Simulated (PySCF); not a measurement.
**BH3Cl− (SMILES [H][B-]([H])([H])Cl) at B3LYP/STO-6G**

What is the vertical ionisation energy of BH3Cl− at B3LYP/STO-6G? Input form: a Python script.

The calculation is run with PySCF 2.14.0.

10 further runs of the same task are left out: 1 that didn't finish, 9 set aside as unsound or not needed.

## 1. Starting point

BH3Cl−: 5 atoms, total charge -1, spin state singlet. SMILES: `[H][B-]([H])([H])Cl`. Geometry: relaxed at GFN2-xTB.

Bond lengths: B1–Cl2 1.875 Å, B1–H3 1.207 Å, B1–H4 1.208 Å, B1–H5 1.207 Å. Angles: Cl2–B1–H3 106.7°, Cl2–B1–H4 106.7°, Cl2–B1–H5 106.7°, H3–B1–H4 112.1°, H3–B1–H5 112.2°, H4–B1–H5 112.1°.

## 2. A single-point energy at B3LYP/STO-6G

input.py

```python
# [BClH3]-
from pyscf import gto, dft

molecule = gto.M(
    atom=[
    ('B', (-0.001280, 0.001630, -0.167010)),
    ('Cl', (0.013600, -0.021140, 1.707330)),
    ('H', (1.152300, 0.011380, -0.522240)),
    ('H', (-0.586640, 1.005700, -0.497000)),
    ('H', (-0.577980, -0.997580, -0.521080)),
],
    max_memory=1860,
    verbose=3,
    charge=-1,
    basis='sto-6g',
)

mf = dft.RKS(molecule, xc='b3lyp')
mf.grids.level = 5
mf.conv_tol = 1e-10
mf.kernel()
if not mf.converged:
    mf = mf.newton().run(mf.mo_coeff, mf.mo_occ)

energy = mf.e_tot
print(f'total energy: {energy:.8f} hartree')
```

Launch:

```console
$ OMP_NUM_THREADS=1 python input.py
```

Log:

```text
converged SCF energy = -485.215050067161
total energy: -485.21505007 hartree
```

Wall time 2.8 s (1 thread of Arm Neoverse V1, shared host); peak memory 0.19 GiB.

## 3. Doublet neutral BH3Cl, same level

mol.xyz

```xyz
5

B     -0.001280     0.001630    -0.167010
Cl     0.013600    -0.021140     1.707330
H      1.152300     0.011380    -0.522240
H     -0.586640     1.005700    -0.497000
H     -0.577980    -0.997580    -0.521080
```

input.py

```python
from pyscf import gto, dft

mol = gto.Mole()
mol.atom = 'mol.xyz'
mol.max_memory = 1860
mol.spin = 1
mol.verbose = 3
mol.charge = 0
mol.basis = 'sto-6g'
mol.build()

myscf = dft.UKS(mol)
myscf.xc = 'b3lyp'
myscf.conv_tol = 1e-10
myscf.grids.level = 5
myscf.kernel()
if not myscf.converged:
    myscf = myscf.newton().run(myscf.mo_coeff, myscf.mo_occ)

e_final = myscf.e_tot
print('E = %.10f Eh' % e_final)
```

Launch:

```console
$ OMP_NUM_THREADS=1 python input.py
```

Log:

```text
WARN: HOMO -0.320668100401508 >= LUMO -0.320668100401507

converged SCF energy = -485.143726608174  <S^2> = 0.75154236  2S+1 = 2.0015418
E = -485.1437266082 Eh
```

Run time: 6.9 s. Hardware: 1 thread of Arm Neoverse V1, shared host; peak memory 0.19 GiB.

## 4. What came out

At B3LYP/STO-6G:

| quantity | value |
| --- | --- |
| singlet BH3Cl−: total energy | -485.21505 Eh |
| singlet BH3Cl−: HOMO energy | 1.76 eV |
| singlet BH3Cl−: LUMO energy | 14.99 eV |
| singlet BH3Cl−: HOMO–LUMO gap (to an unbound level, set by the basis) | 13.22 eV |
| doublet neutral BH3Cl: total energy | -485.14373 Eh |
| doublet neutral BH3Cl: dipole moment | 0.58 D |
| doublet neutral BH3Cl: HOMO energy (highest over α and β) | -7.08 eV |
| doublet neutral BH3Cl: LUMO energy (lowest over α and β) | -5.52 eV |
| doublet neutral BH3Cl: ⟨S²⟩ | 0.752 |
| vertical detachment energy (to the doublet neutral) | 1.941 eV |

What this shows: Removing an electron at fixed nuclei costs 1.94 eV (187 kJ/mol). −ε(HOMO) before ionisation, -1.76 eV, is 3.71 eV below this ionisation energy. In a minimal basis such a difference can be off by several eV, whatever the method. Mulliken charges (singlet BH3Cl−) run from -0.48 on Cl2 to -0.05 on B1. The HOMO (singlet BH3Cl−) lies at positive energy, 1.76 eV; only total energies tell whether the electron is bound.
